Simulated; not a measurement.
Cost against result

The pair of CO₂ (SMILES O=C=O, atoms 1–3) and OCS (SMILES O=C=S, atoms 4–6), both closed shells, in one local arrangement (a lower one may exist), relaxed at PBE0-D4/def2-TZVP:

```xyz
6
angstrom
O 0.1303 0.8706 -2.4740
C -0.0130 -0.1086 -1.8768
O -0.1570 -1.0927 -1.2844
O 0.1703 1.0558 1.0186
C 0.0296 0.2084 1.7890
S -0.1602 -0.9336 2.8275
```

Interaction energies are counterpoise-corrected; the time is that of the whole pair.

Basis: as named in each row; cores frozen in the correlated methods. B3LYP uses VWN-RPA correlation. Extrapolation: Hartree–Fock as exp(−7.88 √X), correlation as X^−2.97.

Times are rough, for one single point on 4 threads of a shared host (Arm Neoverse V2).

The estimate by CCSD(T) at an estimated basis limit (MP2 extrapolated from triple and quadruple zeta, plus CCSD(T) − MP2 in triple zeta) is -0.058 eV.

```json
{"method": "HF", "basis": "STO-3G", "time (s)": "under 1", "interaction energy (eV)": "-0.010", "method less estimate": "0.048"}
{"method": "PBE-D4", "basis": "STO-3G", "time (s)": "under 1", "interaction energy (eV)": "-0.049", "method less estimate": "0.008"}
{"method": "SPW92", "basis": "def2-SVP", "time (s)": "under 1", "interaction energy (eV)": "-0.063", "method less estimate": "-0.005"}
{"method": "PBE-D4", "basis": "def2-SVP", "time (s)": "under 1", "interaction energy (eV)": "-0.056", "method less estimate": "0.001"}
{"method": "B3LYP-D4", "basis": "6-31G", "time (s)": "under 1", "interaction energy (eV)": "-0.075", "method less estimate": "-0.018"}
{"method": "PBE0-D4", "basis": "def2-SVP", "time (s)": "under 1", "interaction energy (eV)": "-0.058", "method less estimate": "0.000"}
{"method": "PBE-D4", "basis": "def2-TZVPPD", "time (s)": "2", "interaction energy (eV)": "-0.060", "method less estimate": "-0.002"}
{"method": "revPBE-D4", "basis": "def2-TZVPPD", "time (s)": "2", "interaction energy (eV)": "-0.060", "method less estimate": "-0.002"}
{"method": "BLYP-D4", "basis": "def2-TZVPPD", "time (s)": "2", "interaction energy (eV)": "-0.059", "method less estimate": "-0.001"}
{"method": "CCSD(T)", "basis": "def2-SVP", "time (s)": "2", "interaction energy (eV)": "-0.026", "method less estimate": "0.031"}
{"method": "wB97M-V", "basis": "def2-SVP", "time (s)": "3", "interaction energy (eV)": "-0.056", "method less estimate": "0.002"}
{"method": "PBE0-D4", "basis": "def2-TZVPPD", "time (s)": "3", "interaction energy (eV)": "-0.058", "method less estimate": "0.000"}
{"method": "HSE06-D4", "basis": "def2-TZVPPD", "time (s)": "3", "interaction energy (eV)": "-0.057", "method less estimate": "0.001"}
{"method": "B3LYP-D4", "basis": "def2-TZVPPD", "time (s)": "3", "interaction energy (eV)": "-0.063", "method less estimate": "-0.006"}
{"method": "r2SCAN-D4", "basis": "def2-TZVPPD", "time (s)": "4", "interaction energy (eV)": "-0.060", "method less estimate": "-0.002"}
{"method": "B2PLYP", "basis": "def2-TZVPPD", "time (s)": "5", "interaction energy (eV)": "-0.026", "method less estimate": "0.032"}
{"method": "wB97X-V", "basis": "def2-TZVPPD", "time (s)": "6", "interaction energy (eV)": "-0.057", "method less estimate": "0.001"}
{"method": "B97M-V", "basis": "def2-TZVPPD", "time (s)": "6", "interaction energy (eV)": "-0.051", "method less estimate": "0.006"}
{"method": "wB97M-V", "basis": "def2-TZVPPD", "time (s)": "6", "interaction energy (eV)": "-0.055", "method less estimate": "0.002"}
{"method": "MP2", "basis": "def2-QZVPPD", "time (s)": "13", "interaction energy (eV)": "-0.055", "method less estimate": "0.002"}
{"method": "CCSD(T)", "basis": "def2-TZVPPD", "time (s)": "140", "interaction energy (eV)": "-0.051", "method less estimate": "0.007"}
```

No T1 diagnostic of these runs exceeds 0.021.
